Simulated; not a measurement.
```yaml
crystal:
  periodic: [false, false, false]
  atoms:
    - {symbol: N, position_ang: [-0.086683, 1.397070, -0.349229]}
    - {symbol: C, position_ang: [0.096713, 0.199731, 0.196194]}
    - {symbol: N, position_ang: [0.695823, -0.387042, 1.154531]}
    - {symbol: C, position_ang: [-0.102287, -1.199148, 0.246660]}
    - {symbol: F, position_ang: [0.570909, -2.005659, -0.636237]}
    - {symbol: H, position_ang: [-0.562094, 1.478214, -1.228338]}
    - {symbol: H, position_ang: [0.472837, 2.173143, -0.036617]}
    - {symbol: H, position_ang: [-0.993017, -1.713409, 0.597239]}
basis:
  gaussian: {orbitals: STO-3G}
total_charge: -1
magnetization: {spin_polarized: true, initial_magnetization: 1}
hamiltonian: {xc: {name: CCSD(T)}}
output: {forces: true}
```

```sh
$ dft run in.yaml --threads 2 --pin off --events-out ev --progress --plain --max-ram 4352MiB
```

Output, abridged:

```
Error: YAML parse error: error: line 16 column 19: hamiltonian.xc: no functional is named "CCSD(T)"; the names, which are not case-sensitive, are SVWN5, SPW92, PBE, PBE0, PBEsol, revPBE, revPBE0, RPBE, rPW86-PBE, HSE06, wPBEh, LC-wPBE, HISS, HF, BLYP, B3LYP, B3LYP5, BHLYP, CAM-B3LYP, r2SCAN, r2SCANh, r2SCAN0, r2SCAN50, B97, wB97, wB97X, wB97X-V, B97M-V, wB97M-V, B2PLYP, B2GP-PLYP, PBE0-DH, PBE-QIDH
14 | total_charge: -1
15 | magnetization: {spin_polarized: true, initial_magnetization: 1}
16 | hamiltonian: {xc: {name: CCSD(T)}}
17 | output: {forces: true}
```

In this input the method's name isn't one that the program takes here. The program refused the input.
